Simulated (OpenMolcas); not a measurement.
**A workflow on C2H7Al (SMILES [CH3][AlH][CH3])**

Aim: a series of 13 runs (HF/ANO-RCC-MB, CASSCF(2,2)/ANO-RCC-VDZP, CASPT2(2,2)/ANO-RCC-VDZP, MC-PDFT[tLSDA](2,2)/ANO-RCC-VDZP, CASPT2[IPEA 0](2,2)/ANO-RCC-VDZP, MRACPF(2,2)/ANO-RCC-VDZP, MC-PDFT[ftLSDA](2,2)/ANO-RCC-VDZP, PC-NEVPT2(2,2)/ANO-RCC-VDZP) of C2H7Al. 

The results are computed with OpenMolcas 26.06.

1 further run of the same task is left out (it didn't finish).

### 1 The structure to begin with

C2H7Al: 10 atoms, total charge 0, spin state singlet. SMILES: `[CH3][AlH][CH3]`. Geometry: relaxed at PBE0-D4/def2-TZVP.

Bond lengths: C1–Al2 1.954 Å, Al2–C3 1.954 Å, C1–H4 1.095 Å, C1–H5 1.092 Å, C1–H6 1.096 Å, Al2–H7 1.595 Å, C3–H8 1.093 Å, C3–H9 1.095 Å, C3–H10 1.096 Å. Some angles: C1–Al2–C3 121.2°, C1–Al2–H7 120.2°, C3–Al2–H7 118.5°, Al2–C1–H4 111.1°, Al2–C1–H5 113.4°, Al2–C1–H6 110.4°, Al2–C3–H8 113.4°, Al2–C3–H9 111.0°, Al2–C3–H10 110.5°, H4–C1–H5 108.0°.

### 2 A single-point energy at HF/ANO-RCC-MB (DKH2) (run 1)

File mol.xyz:

```xyz
10

C     -1.219100     0.923600    -0.783300
Al     0.496800     0.021800    -0.536400
C      0.903900    -0.949000     1.109700
H     -2.054000     0.233200    -0.621200
H     -1.337000     1.368500    -1.773800
H     -1.340300     1.723700    -0.043600
H      1.605700     0.078800    -1.681200
H      0.069000    -0.980000     1.814000
H      1.201900    -1.980900     0.894300
H      1.756300    -0.490900     1.624500
```

File step1.inp:

```
* C2H7Al Hartree-Fock
&gateway
coord=mol.xyz
basis=ANO-RCC-MB
group=NoSym
&seward
&scf
prorbitals=1 2
&localisation
occupied
freeze
pipek-mezey
&localisation
fileorb=$Project.LocOrb
virtual
pipek-mezey
```

Launch:

```console
export MOLCAS_MEM=1860
pymolcas step1.inp > step1.log
```

Standard output:

```text
--- Start Module: gateway ---
[...]
--- Stop Module: gateway /rc=_RC_ALL_IS_WELL_ ---
[...]
      Basis functions           26
[...]
       Convergence after   8 Iterations
[...]
::    Total SCF energy                               -322.0780386107
[...]
      Total spin, S                                     0.0000000000
[...]
      Total electronic charge=   32.000000
      Total            charge=   -0.000000
[...]
      Dipole Moment (debye):
      Origin of the operator (angstrom)=    0.1641    0.0041   -0.1782
                   X= -3.0654E-01               Y= -1.9450E-02               Z=  3.2755E-01           Total=  4.4903E-01
      Quadrupole Moment (debye*angstrom):
[...]
--- Start Module: localisation ---
[...]
--- Stop Module: localisation /rc=_RC_ALL_IS_WELL_ ---
--- Start Module: localisation ---
[...]
--- Stop Module: localisation /rc=_RC_ALL_IS_WELL_ ---
[...]
```

Run time: 4.2 s. Hardware: 1 thread of Intel Xeon Platinum 8259CL at 2.50GHz (Skylake/Cascade Lake), shared host; peak memory 0.41 GiB.

### 3 The energy at CASSCF(2,2)/ANO-RCC-VDZP (DKH2, RICD fitting) (run 2)

mol.xyz is that of step 2.

File step2.inp:

```
&GATEWAY
 COORD=mol.xyz
 BASIS=ANO-RCC-MB
 GROUP=NoSym

&SEWARD

&RASSCF
 FILEORB=$CurrDir/step1.LocOrb
 ALTER=2
 1 13 16
 1 17 26
 SPIN=1
 NACTEL=2 0 0
 INACTIVE=15
 RAS2=2
 ORBLISTING=Nothing
>>> COPY $Project.RunFile RUNFIL1
>>> COPY $Project.RasOrb INPORB

&GATEWAY
 COORD=mol.xyz
 BASIS=ANO-RCC-VDZP
 GROUP=NoSym
 RICD

&SEWARD
>>> COPY $Project.RunFile RUNFIL2

&EXPBAS

&RASSCF
 FILEORB=$Project.ExpOrb
 SPIN=1
 NACTEL=2 0 0
 INACTIVE=15
 RAS2=2
 ORBLISTING=Nothing
 ORBAPPEAR=Compact
```

Launch:

```console
export MOLCAS_MEM=1860
pymolcas step2.inp > step2.log
```

Standard output:

```text
--- Start Module: gateway ---
[...]
      Basis functions           26
[...]
      Number of active orbitals                  2
[...]
      Spin quantum number                      0.0
[...]
      Active orbitals                            2
[...]
      Number of CSFs                             3
[...]
      Number of root(s) required                 1
[...]
      Convergence after 10 iterations
[...]
      printout of CI-coefficients larger than  0.05 for root  1
      energy=    -322.092373
      conf/sym  11     Coeff  Weight
             1  20   0.99552 0.99106
             3  02  -0.09455 0.00894
      Natural orbitals and occupation numbers for root  1
      sym 1:   1.982120   0.017880
      ************************************************************************************************************************
      *                                                    Final results                                                     *
[...]
::    RASSCF root number  1 Total energy:   -322.09237300
[...]
      Basis functions           81
[...]
      Convergence after 14 iterations
[...]
      Natural orbitals and occupation numbers for root  1
      sym 1:   1.982942   0.017058
      ************************************************************************************************************************
      *                                                    Final results                                                     *
[...]
::    RASSCF root number  1 Total energy:   -322.24022371
[...]
      Total electronic charge=   32.000000
      Total            charge=   -0.000000
[...]
      Dipole Moment (debye):
      Origin of the operator (angstrom)=    0.1641    0.0041   -0.1782
                   X= -3.9847E-01               Y= -1.7761E-02               Z=  3.9452E-01           Total=  5.6101E-01
      Quadrupole Moment (debye*angstrom):
[...]
```

Wall time 11 s (1 thread of Intel Xeon Platinum 8259CL at 2.50GHz (Skylake/Cascade Lake), shared host); peak memory 0.41 GiB.

Runs 3 to 4 aren't shown in full; the table further down has their settings and results.

### 4 The energy at CASSCF(2,2)/ANO-RCC-VDZP (DKH2, RICD fitting, population LoProp) (run 5)

mol.xyz is that of step 3.

File step5.input:

```
&gateway
  coord=mol.xyz
  basis=ANO-RCC-VDZP
  group=NoSym
  ricd

&seward

&rasscf
  fileorb=$CurrDir/step2.RasOrb
  spin=1
  nactel=2 0 0
  inactive=15
  ras2=2
  orblisting=Nothing
  orbappear=Compact

&loprop
  nofield
```

Launch:

```console
export MOLCAS_MEM=1860
pymolcas step5.input > step5.log
```

Standard output:

```text
--- Start Module: gateway ---
[...]
--- Stop Module: gateway /rc=_RC_ALL_IS_WELL_ ---
[...]
      Basis functions           81
[...]
--- Start Module: rasscf ---
[...]
      Number of active orbitals                  2
[...]
      Spin quantum number                      0.0
[...]
      Active orbitals                            2
[...]
      Number of CSFs                             3
[...]
      Number of root(s) required                 1
[...]
      Convergence after  4 iterations
[...]
      printout of CI-coefficients larger than  0.05 for root  1
      energy=    -322.240224
      conf/sym  11     Coeff  Weight
             1  20   0.99573 0.99147
             3  02  -0.09235 0.00853
      Natural orbitals and occupation numbers for root  1
      sym 1:   1.982942   0.017058
      ************************************************************************************************************************
      *                                                    Final results                                                     *
[...]
::    RASSCF root number  1 Total energy:   -322.24022371
[...]
      Total electronic charge=   32.000000
      Total            charge=   -0.000000
[...]
      Dipole Moment (debye):
      Origin of the operator (angstrom)=    0.1641    0.0041   -0.1782
                   X= -3.9846E-01               Y= -1.7757E-02               Z=  3.9450E-01           Total=  5.6099E-01
      Quadrupole Moment (debye*angstrom):
[...]
--- Stop Module: rasscf /rc=_RC_ALL_IS_WELL_ ---
[...]
--- Start Module: loprop ---
[...]
--- Stop Module: loprop /rc=_RC_ALL_IS_WELL_ ---
[...]
```

Run time: 6.6 s. Hardware: 1 thread of Intel Xeon Platinum 8259CL at 2.50GHz (Skylake/Cascade Lake), shared host; peak memory 0.084 GiB.

Runs 6 to 12 aren't shown in full; the table further down has their settings and results.

### 5 An energy scan at MC-PDFT[ftLSDA](2,2)/ANO-RCC-VDZP (DKH2, RICD fitting) (run 13)

File step13.inp:

```
>>> EXPORT MOLCAS_PRINT=2
>>> COPY $CurrDir/step2.RasOrb $Project.RasOrb
>>> ForEach K in (1, 2, 3, 4, 5, 6, 7, 8)

&gateway
 coord
 $CurrDir/point$K.xyz
 basis
 ANO-RCC-VDZP
 group
 NoSym
 ricd

&seward

&rasscf
 fileorb
 $Project.RasOrb
 spin
 1
 nactel
 2 0 0
 inactive
 15
 ras2
 2
 orblisting
 Nothing
 orbappear
 Compact

&mcpdft
 ksdft
 FT:LSDA
>>> EndDo
```

Launch:

```console
export MOLCAS_MEM=1860
pymolcas step13.inp > step13.log
```

Standard output:

```text
--- Start Module: gateway ---
[...]
      Basis functions           81
[...]
      Number of active orbitals                  2
[...]
      Spin quantum number                      0.0
[...]
      Active orbitals                            2
[...]
      Number of CSFs                             3
[...]
      Number of root(s) required                 1
[...]
      Convergence after  4 iterations
[...]
      printout of CI-coefficients larger than  0.05 for root  1
      energy=    -322.240228
      conf/sym  11     Coeff  Weight
             1  20   0.99572 0.99146
             3  02  -0.09239 0.00854
      Natural orbitals and occupation numbers for root  1
      sym 1:   1.982927   0.017073
      ************************************************************************************************************************
      *                                                    Final results                                                     *
[...]
::    RASSCF root number  1 Total energy:   -322.24022840
[...]
::    MCPDFT root number  1 Total energy:   -322.18252663
[...]
      Convergence after 11 iterations
[...]
      Natural orbitals and occupation numbers for root  1
      sym 1:   1.975747   0.024253
      ************************************************************************************************************************
      *                                                    Final results                                                     *
[...]
      Convergence after 13 iterations
[...]
      Convergence after 11 iterations
[...]
      Convergence after 11 iterations
[...]
::    RASSCF root number  1 Total energy:   -322.09139220
[...]
::    MCPDFT root number  1 Total energy:   -321.99953428
[...]
      Convergence after 10 iterations
[...]
::    RASSCF root number  1 Total energy:   -322.08115916
[...]
::    MCPDFT root number  1 Total energy:   -321.98193316
[...]
```

Run time: 65 s. Hardware: 1 thread of Intel Xeon Platinum 8259CL at 2.50GHz (Skylake/Cascade Lake), shared host; peak memory 0.084 GiB.

The scan, from its lowest point:

```tsv
H8–C3 (Å)	energy (kJ/mol)
1.093	0.0
1.202	14.3
1.366	72.0
1.584	170.1
1.858	287.0
2.185	394.4
2.623	480.4
3.278	526.7
```

### 6 The series

```tsv
run	level	integral approximation	localisation	partner	energy (Eh)	dipole moment (D) of the reference	wall time
1	HF/ANO-RCC-MB (DKH2)	none	Pipek-Mezey	base	-322.078039	0.45	4.2 s
2	CASSCF(2,2)/ANO-RCC-VDZP (DKH2, RICD fitting)	RICD	–	base	-322.240224	0.56	11 s
3	CASPT2(2,2)/ANO-RCC-VDZP (DKH2, RICD fitting, ipea shift 0.25 Eh, pt2 variant SS)	RICD	–	base	-322.647468	0.56	7.8 s
4	CASSCF(2,2)/ANO-RCC-VDZP (DKH2, RICD fitting, root 1)	RICD	–	base	-322.240224	0.56	12 s
5	CASSCF(2,2)/ANO-RCC-VDZP (DKH2, RICD fitting, population LoProp)	RICD	–	base	-322.240224	0.56	6.6 s
6	MC-PDFT[tLSDA](2,2)/ANO-RCC-VDZP (DKH2, RICD fitting)	RICD	–	base	-322.089276	0.56	7.5 s
7	CASPT2[IPEA 0](2,2)/ANO-RCC-VDZP (DKH2, RICD fitting, casscf solver NoQune, ipea shift 0 Eh, pt2 variant SS, real shift 0.3 Eh)	RICD	–	base	-322.644318	0.56	7.2 s
8	MRACPF(2,2)/ANO-RCC-VDZP (DKH2)	none	–	base	-322.649061	0.56	32 s
9	MC-PDFT[ftLSDA](2,2)/ANO-RCC-VDZP (DKH2, RICD fitting)	RICD	–	base	-322.182527	–	63 s
10	CASPT2(2,2)/ANO-RCC-VDZP (DKH2, RICD fitting, ipea shift 0.25 Eh, pt2 variant SS)	RICD	–	base	-322.647468	0.56	7.5 s
11	PC-NEVPT2(2,2)/ANO-RCC-VDZP (DKH2, RICD fitting, pt2 variant PC-NEVPT2)	RICD	–	base	-322.644953	0.56	6.9 s
12	CASPT2[IPEA 0](2,2)/ANO-RCC-VDZP (DKH2, RICD fitting, ipea shift 0 Eh, pt2 variant SS, sigma2 shift 0.3)	RICD	–	triplet	-322.439290	4.85	14 s
13	MC-PDFT[ftLSDA](2,2)/ANO-RCC-VDZP (DKH2, RICD fitting)	RICD	–	base	-322.182527	–	65 s
```

### 7 Outcome

```
                                                            quantity          value
run 13, MC-PDFT[ftLSDA](2,2)/ANO-RCC-VDZP: lowest energy of the scan  -322.18253 Eh
```

**Reading.** Over runs 1, 2, 4, 5 the dipole moment (its size) runs from 0.45 D (HF/ANO-RCC-MB) to 0.56 D (CASSCF(2,2)/ANO-RCC-VDZP). The two ends differ in method and basis. In run 1 the basis is minimal, so the values are rough. All runs together took 4.1 min, the longest 65 s.
